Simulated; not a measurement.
System: fcc Pt. Method: HSE06 (plane waves, PAW).

An unreconstructed slab of the (111) face, held at its r²SCAN geometry and not relaxed again under HSE06, has 6 atoms, two equal faces of 6.728 Å² each and an energy of -75149.4093 eV. A bulk cell of 3 atoms with the same orientation and in-plane k mesh has -37575.3870 eV. Energies are extrapolated to zero smearing.

Run with plane-wave cutoff 500 eV, 12×12×1 k mesh (along the axes of the cell as run), Fermi–Dirac smearing 0.1 eV, scalar-relativistic PAW data made under PBE.

Worked out: γ = (E_slab − N E_bulk per atom)/2A = [-75149.4093 − 6 × (-37575.3870/3)]/(2 × 6.728) = 0.1014 eV/Å². With 16.022 J/m² per eV/Å² this is 1.62 J/m², or 0.68 eV per surface cell and face.

Note: exact exchange on metals is sensitive to the k mesh and can open a false gap; the run warned that the count of filled bands differs between k points; the run warned that its SCF threshold was loose for the stress; the run warned that its exchange threshold was loose for the stress.
